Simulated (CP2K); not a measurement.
**C4H12N+ (tetramethylammonium) at PM3**

What is the energy change on altering one bond length of C4H12N+ (tetramethylammonium) at PM3? 

The calculation is run with CP2K 2026.2.

7 further runs of the same task are left out: 5 that didn't finish, 2 set aside as unsound or not needed.

## Step 1: Starting point

C4H12N+: 17 atoms, total charge +1, spin state singlet. SMILES: `C[N+](C)(C)C`. Geometry: relaxed at PBE0-D4/def2-TZVP.

Bond lengths: C1–N2 1.490 Å, N2–C3 1.489 Å, N2–C4 1.490 Å, N2–C5 1.489 Å, C1–H6 1.089 Å, C1–H7 1.089 Å, C1–H8 1.089 Å, C3–H9 1.089 Å, C3–H10 1.089 Å, C3–H11 1.089 Å, C4–H12 1.089 Å, C4–H13 1.088 Å, C4–H14 1.088 Å, C5–H15 1.089 Å, C5–H16 1.089 Å, C5–H17 1.089 Å. Some angles: C1–N2–C3 109.5°, C1–N2–C4 109.5°, C1–N2–C5 109.5°, C3–N2–C4 109.5°, C3–N2–C5 109.5°, C4–N2–C5 109.5°, N2–C1–H6 109.0°, N2–C1–H7 109.0°, N2–C1–H8 108.9°, N2–C3–H9 109.0°.

## Step 2: The energy at PM3

Input file molecule.pdb:

```
HETATM    1 C    MOL A   1      -0.234   0.554  -1.363  1.00  0.00           C
HETATM    2 N    MOL A   1       0.000   0.000   0.000  1.00  0.00           N
HETATM    3 C    MOL A   1       1.350   0.410   0.477  1.00  0.00           C
HETATM    4 C    MOL A   1      -0.080  -1.487  -0.048  1.00  0.00           C
HETATM    5 C    MOL A   1      -1.036   0.523   0.933  1.00  0.00           C
HETATM    6 H    MOL A   1      -0.173   1.640  -1.319  1.00  0.00           H
HETATM    7 H    MOL A   1       0.527   0.166  -2.038  1.00  0.00           H
HETATM    8 H    MOL A   1      -1.223   0.250  -1.703  1.00  0.00           H
HETATM    9 H    MOL A   1       1.513   0.000   1.473  1.00  0.00           H
HETATM   10 H    MOL A   1       1.399   1.497   0.510  1.00  0.00           H
HETATM   11 H    MOL A   1       2.101   0.024  -0.211  1.00  0.00           H
HETATM   12 H    MOL A   1       0.091  -1.882   0.952  1.00  0.00           H
HETATM   13 H    MOL A   1       0.681  -1.860  -0.731  1.00  0.00           H
HETATM   14 H    MOL A   1      -1.069  -1.777  -0.398  1.00  0.00           H
HETATM   15 H    MOL A   1      -0.857   0.114   1.926  1.00  0.00           H
HETATM   16 H    MOL A   1      -2.019   0.219   0.577  1.00  0.00           H
HETATM   17 H    MOL A   1      -0.971   1.610   0.961  1.00  0.00           H
END
```

Input file qs.inp:

```
&GLOBAL
  PROJECT_NAME qs
  RUN_TYPE ENERGY
  PRINT_LEVEL MEDIUM
&END GLOBAL

&FORCE_EVAL
  METHOD QS
  &DFT
    CHARGE 1
    MULTIPLICITY 1
    &QS
      METHOD PM3
      EPS_DEFAULT 1.0E-10
      &SE
        &COULOMB
          CUTOFF [angstrom] 50
          RC_RANGE [angstrom] 0
        &END COULOMB
        &EXCHANGE
          CUTOFF [angstrom] 50
          RC_RANGE [angstrom] 0
        &END EXCHANGE
      &END SE
    &END QS
    &POISSON
      PERIODIC NONE
      POISSON_SOLVER ANALYTIC
    &END POISSON
    &SCF
      SCF_GUESS ATOMIC
      EPS_SCF 1.0E-07
      MAX_SCF 30
      &OT ON
        MINIMIZER DIIS
        PRECONDITIONER FULL_SINGLE_INVERSE
      &END OT
      &OUTER_SCF
        EPS_SCF 1.0E-07
        MAX_SCF 8
      &END OUTER_SCF
    &END SCF
    &PRINT
      &MOMENTS
        PERIODIC F
        REFERENCE COM
        MAX_MOMENT 1
      &END MOMENTS
      &MO_CUBES
        NLUMO 5
        NHOMO -1
        WRITE_CUBE F
      &END MO_CUBES
      &HIRSHFELD OFF
      &END HIRSHFELD
    &END PRINT
  &END DFT
  &SUBSYS
    &CELL
      ABC [angstrom] 16.1 15.5 16
      PERIODIC NONE
    &END CELL
    &TOPOLOGY
      COORD_FILE_NAME molecule.pdb
      COORD_FILE_FORMAT PDB
      CONN_FILE_FORMAT OFF
      &CENTER_COORDINATES
      &END CENTER_COORDINATES
    &END TOPOLOGY
  &END SUBSYS
&END FORCE_EVAL
```

The run is started by

```bash
$ OMP_NUM_THREADS=1 cp2k.psmp -i qs.inp -o qs.out
```

Log, shortened:

```text
CP2K| version string:                                       CP2K version 2026.2
[...]
 GLOBAL| Method name                                                        CP2K
[...]
 GLOBAL| Run type                                                         ENERGY
[...]
                             - Atoms:                                         17
[...]
                             - Spherical basis functions:                     32
[...]
 Number of electrons:                                                         32
[...]
     1 OT DIIS     0.80E-01    0.0     0.27570685       -22.1638645882 -2.22E+01
[...]
    17 OT DIIS     0.80E-01    0.0     0.00000006       -29.9283782455 -3.41E-12
  *** SCF run converged in    17 steps ***
  Core-core repulsion energy [eV]:                           2961.38347364521496
  Core Hamiltonian energy [eV]:                             -1194.78405709560752
  Two-electron integral energy [eV]:                        -5161.98401038299653
  Electronic energy [eV]:                                   -3775.77606228710601
  Total energy [eV]:                                         -814.39258864189094
  Atomic reference energy [eV]:                               821.06768019703679
  Heat of formation [kcal/mol]:                               153.93128028569026
[...]
 SE_DIPOLE| Moment [Debye]         -0.00017095       0.00001237      -0.00068620
 SE_DIPOLE| Derivative [a.u.]       0.00000000       0.00000000       0.00000000
 *** WARNING in qs_scf_post_se.F:140 :: Printing of MO cube files not ***
 *** implemented for Semi-Empirical method.                           ***
 ENERGY| Total FORCE_EVAL ( QS ) energy [hartree]            -29.928378245477276
[...]
```

Wall time 0.64 s (1 thread of Arm Neoverse V1, shared host).

## Step 3: The distorted shape, same level

Input file molecule.pdb:

```
HETATM    1 C    MOL A   1      -0.437   0.492  -1.434  1.00  0.00           C
HETATM    2 N    MOL A   1      -0.203  -0.061  -0.072  1.00  0.00           N
HETATM    3 C    MOL A   1       1.350   0.410   0.477  1.00  0.00           C
HETATM    4 C    MOL A   1      -0.283  -1.548  -0.119  1.00  0.00           C
HETATM    5 C    MOL A   1      -1.239   0.462   0.862  1.00  0.00           C
HETATM    6 H    MOL A   1      -0.375   1.578  -1.390  1.00  0.00           H
HETATM    7 H    MOL A   1       0.324   0.104  -2.109  1.00  0.00           H
HETATM    8 H    MOL A   1      -1.425   0.189  -1.774  1.00  0.00           H
HETATM    9 H    MOL A   1       1.513   0.000   1.473  1.00  0.00           H
HETATM   10 H    MOL A   1       1.399   1.497   0.510  1.00  0.00           H
HETATM   11 H    MOL A   1       2.101   0.024  -0.211  1.00  0.00           H
HETATM   12 H    MOL A   1      -0.111  -1.944   0.880  1.00  0.00           H
HETATM   13 H    MOL A   1       0.478  -1.921  -0.803  1.00  0.00           H
HETATM   14 H    MOL A   1      -1.272  -1.838  -0.470  1.00  0.00           H
HETATM   15 H    MOL A   1      -1.060   0.053   1.855  1.00  0.00           H
HETATM   16 H    MOL A   1      -2.222   0.157   0.506  1.00  0.00           H
HETATM   17 H    MOL A   1      -1.174   1.548   0.890  1.00  0.00           H
END
```

Input file qs.inp:

```
&GLOBAL
 PROJECT_NAME qs
 RUN_TYPE ENERGY
 PRINT_LEVEL MEDIUM
&END
&FORCE_EVAL
 METHOD QS
 &DFT
  CHARGE 1
  &QS
   METHOD PM3
   EPS_DEFAULT 1.0E-10
   &SE
    &COULOMB
     CUTOFF [angstrom] 50
     RC_RANGE [angstrom] 0
    &END
    &EXCHANGE
     CUTOFF [angstrom] 50
     RC_RANGE [angstrom] 0
    &END
   &END
  &END
  &POISSON
   PERIODIC NONE
   POISSON_SOLVER ANALYTIC
  &END
  &SCF
   SCF_GUESS ATOMIC
   EPS_SCF 1.0E-07
   MAX_SCF 30
   &OT
    MINIMIZER DIIS
    PRECONDITIONER FULL_SINGLE_INVERSE
   &END
   &OUTER_SCF
    EPS_SCF 1.0E-07
    MAX_SCF 8
   &END
  &END
  &PRINT
   &MOMENTS
    PERIODIC F
    REFERENCE COM
    MAX_MOMENT 1
   &END
   &MO_CUBES
    NLUMO 5
    NHOMO -1
    WRITE_CUBE F
   &END
   &HIRSHFELD OFF
   &END
  &END
 &END
 &SUBSYS
  &CELL
   ABC 16.3 15.5 16
   PERIODIC NONE
  &END
  &TOPOLOGY
   COORD_FILE_NAME molecule.pdb
   COORD_FILE_FORMAT PDB
   CONN_FILE_FORMAT OFF
   &CENTER_COORDINATES
   &END
  &END
 &END
&END
```

The run is started by

```bash
$ OMP_NUM_THREADS=1 cp2k.psmp -i qs.inp > qs.out 2>&1
```

Log, shortened:

```text
CP2K| version string:                                       CP2K version 2026.2
[...]
 GLOBAL| Method name                                                        CP2K
[...]
 GLOBAL| Run type                                                         ENERGY
[...]
                             - Atoms:                                         17
[...]
                             - Spherical basis functions:                     32
[...]
 Number of electrons:                                                         32
[...]
     1 OT DIIS     0.80E-01    0.0     0.27375759       -22.2364608664 -2.22E+01
[...]
    16 OT DIIS     0.80E-01    0.0     0.00000007       -29.9175704145 -3.47E-12
  *** SCF run converged in    16 steps ***
  Core-core repulsion energy [eV]:                           2902.63510524032608
  Core Hamiltonian energy [eV]:                             -1190.11502549730062
  Two-electron integral energy [eV]:                        -5053.23714469244896
  Electronic energy [eV]:                                   -3716.73359784352488
  Total energy [eV]:                                         -814.09849260319925
  Atomic reference energy [eV]:                               821.06768019703679
  Heat of formation [kcal/mol]:                               160.71329659045114
[...]
 SE_DIPOLE| Moment [Debye]         -0.30028007      -0.08998861      -0.10544991
 SE_DIPOLE| Derivative [a.u.]       0.00000000       0.00000000       0.00000000
 *** WARNING in qs_scf_post_se.F:140 :: Printing of MO cube files not ***
 *** implemented for Semi-Empirical method.                           ***
 ENERGY| Total FORCE_EVAL ( QS ) energy [hartree]            -29.917570414451774
[...]
```

It took 0.64 s on 1 thread of Arm Neoverse V1, shared host.

## Step 4: Results

At PM3:

```
                                                         quantity           value
                                        first shape: total energy    -29.92838 Eh
                                   first shape: heat of formation  153.9 kcal/mol
                                    distorted shape: total energy    -29.91757 Eh
                               distorted shape: heat of formation  160.7 kcal/mol
energy change with the N2–C3 bond stretched from 1.489 to 1.713 Å        0.294 eV
```

With the N2–C3 bond stretched from 1.489 to 1.713 Å the energy rises by 0.29 eV (6.8 kcal/mol). The first shape isn't relaxed at this level, so the change isn't measured from a minimum.
